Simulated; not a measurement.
## Molecular dynamics of C$_{2}$H$_{5}$O, charge -1

Input file:

```yaml
crystal:
  periodic: [false, false, false]
  atoms:
    - { symbol: C, position_ang: [-0.445111, 0.575475, -0.259172] }
    - { symbol: C, position_ang: [0.499542, -0.572475, 0.274808] }
    - { symbol: O, position_ang: [1.71483, -0.192203, 0.554756] }
    - { symbol: H, position_ang: [-1.489364, 0.239551, -0.497535] }
    - { symbol: H, position_ang: [0.007466, 1.024002, -1.175546] }
    - { symbol: H, position_ang: [-0.493348, 1.391624, 0.500647] }
    - { symbol: H, position_ang: [0.356521, -1.41884, -0.547154] }
    - { symbol: H, position_ang: [-0.150526, -1.047154, 1.149186] }
total_charge: -1
basis:
  gaussian: { orbitals: def2-SVP }
hamiltonian:
  xc: revpbe
  dispersion: d4
md:
  timestep: 0.25
  n_steps: 500
  ensemble: nve
  temperature: 700.0
  initial_velocities: maxwell_boltzmann
  seed: 128668
scf:
  lower_state_search: "off"
```

Launched with:

```bash
$ dft run input.yaml --threads 1 --pin off --max-ram 2048MiB --backend cpu --events-out ev --progress --plain --runs-dir out
```

It starts from a relaxed structure.

Output, in part (step lines, the closing report, with atoms numbered from 0; the dipole of an ion depends on the origin):

```
md step     0: t =     0.00 fs  T =   700.0 K  F+E_penalty+E_count = -4197.58159884 eV  E_kin = 0.542892 eV  conserved = -4197.03870684 eV  (16 SCF iters)
md step     1: t =     0.25 fs  T =   696.2 K  F+E_penalty+E_count = -4197.57868424 eV  E_kin = 0.539983 eV  conserved = -4197.03870090 eV  (21 SCF iters)
md step     2: t =     0.50 fs  T =   685.1 K  F+E_penalty+E_count = -4197.57001248 eV  E_kin = 0.531332 eV  conserved = -4197.03868030 eV  (21 SCF iters)
md step     3: t =     0.75 fs  T =   667.0 K  F+E_penalty+E_count = -4197.55591451 eV  E_kin = 0.517269 eV  conserved = -4197.03864575 eV  (21 SCF iters)
md step     4: t =     1.00 fs  T =   642.6 K  F+E_penalty+E_count = -4197.53694041 eV  E_kin = 0.498341 eV  conserved = -4197.03859900 eV  (22 SCF iters)
md step     5: t =     1.25 fs  T =   612.8 K  F+E_penalty+E_count = -4197.51383132 eV  E_kin = 0.475288 eV  conserved = -4197.03854286 eV  (22 SCF iters)
md step     6: t =     1.50 fs  T =   578.9 K  F+E_penalty+E_count = -4197.48747553 eV  E_kin = 0.448995 eV  conserved = -4197.03848088 eV  (22 SCF iters)
md step     7: t =     1.75 fs  T =   542.1 K  F+E_penalty+E_count = -4197.45885186 eV  E_kin = 0.420435 eV  conserved = -4197.03841727 eV  (22 SCF iters)
[... lines left out ...]
md step   497: t =   124.25 fs  T =   358.8 K  F+E_penalty+E_count = -4197.31663601 eV  E_kin = 0.278292 eV  conserved = -4197.03834423 eV  (22 SCF iters)
md step   498: t =   124.50 fs  T =   338.9 K  F+E_penalty+E_count = -4197.30112228 eV  E_kin = 0.262817 eV  conserved = -4197.03830489 eV  (22 SCF iters)
md step   499: t =   124.75 fs  T =   319.6 K  F+E_penalty+E_count = -4197.28616943 eV  E_kin = 0.247902 eV  conserved = -4197.03826784 eV  (22 SCF iters)
md step   500: t =   125.00 fs  T =   301.9 K  F+E_penalty+E_count = -4197.27236813 eV  E_kin = 0.234134 eV  conserved = -4197.03823427 eV  (22 SCF iters)
Total energy: -4197.27240526 eV, -154.2469158798 hartree
Atom 0 at    -0.448881     0.580657    -0.287650 Å, force    -1.063928    -2.084757     0.309917 eV/Å
Atom 1 at     0.477971    -0.571619     0.310755 Å, force     1.151589    -0.495032    -0.514338 eV/Å
Atom 2 at     1.733640    -0.176529     0.547929 Å, force    -1.698683    -0.308817     0.004220 eV/Å
Atom 3 at    -1.509584     0.188725    -0.633280 Å, force     1.178187     0.580658     0.676895 eV/Å
Atom 4 at     0.066657     0.919780    -1.197930 Å, force     0.211866     0.735719     0.068448 eV/Å
Atom 5 at    -0.505439     1.235822     0.590627 Å, force    -0.226513     1.136244    -0.326022 eV/Å
Atom 6 at     0.347320    -1.403818    -0.550858 Å, force     0.034742    -0.039630     0.559010 eV/Å
Atom 7 at    -0.164796    -1.072053     1.240411 Å, force     0.412740     0.475614    -0.778130 eV/Å
Dipole moment:    -0.429289     0.241091    -0.187729 e Å
```

The steps, from the saved trajectory:

| time (fs) | T (K) | potential energy less start (eV) | conserved less start (meV/atom) |
| --- | --- | --- | --- |
| 0 | 700 | 0.000 | 0.00 |
| 4 | 247 | 0.352 | 0.06 |
| 8 | 188 | 0.398 | 0.07 |
| 12 | 582 | 0.092 | 0.02 |
| 16 | 308 | 0.304 | 0.05 |
| 20 | 126 | 0.445 | 0.07 |
| 24 | 502 | 0.154 | 0.02 |
| 28 | 358 | 0.265 | 0.04 |
| 32 | 168 | 0.413 | 0.07 |
| 36 | 506 | 0.151 | 0.03 |
| 40 | 382 | 0.247 | 0.04 |
| 44 | 241 | 0.357 | 0.06 |
| 48 | 444 | 0.199 | 0.04 |
| 52 | 417 | 0.220 | 0.03 |
| 56 | 204 | 0.385 | 0.07 |
| 60 | 454 | 0.191 | 0.03 |
| 64 | 371 | 0.255 | 0.03 |
| 68 | 213 | 0.378 | 0.06 |
| 72 | 396 | 0.236 | 0.04 |
| 76 | 444 | 0.199 | 0.02 |
| 80 | 227 | 0.367 | 0.07 |
| 84 | 432 | 0.208 | 0.03 |
| 88 | 411 | 0.224 | 0.03 |
| 92 | 272 | 0.332 | 0.06 |
| 96 | 327 | 0.290 | 0.05 |
| 100 | 382 | 0.247 | 0.03 |
| 104 | 292 | 0.317 | 0.06 |
| 108 | 342 | 0.278 | 0.06 |
| 112 | 360 | 0.264 | 0.04 |
| 116 | 342 | 0.278 | 0.05 |
| 120 | 379 | 0.249 | 0.06 |
| 124 | 379 | 0.250 | 0.04 |

All steps were run. The conserved energy stayed within 0.076 meV per atom of its start (net change 0.059 meV per atom), so the integration is sound. Over the second half the temperature averaged 0.50 of the 700 K drawn at the start: a run that starts near a minimum puts about half its kinetic energy into the potential. A run of 0.12 ps of so small a system gives no equilibrium averages. Limits of this set-up: an anion without diffuse functions.

The same pairs are bonded in the first frame and the last. Pairs count as bonded within 1.25 times the sum of covalent radii (0.12 Å more for H–H).

Last frame:

```xyz
8
Properties=species:S:1:pos:R:3
C -0.449 0.581 -0.288
C 0.478 -0.572 0.311
O 1.734 -0.176 0.548
H -1.510 0.189 -0.633
H 0.067 0.920 -1.198
H -0.505 1.236 0.591
H 0.347 -1.404 -0.551
H -0.165 -1.072 1.240
```

Time of the run: 7.6 min on 1 thread of Arm Neoverse V2, with other jobs on the host, peak memory 0.085 GiB.
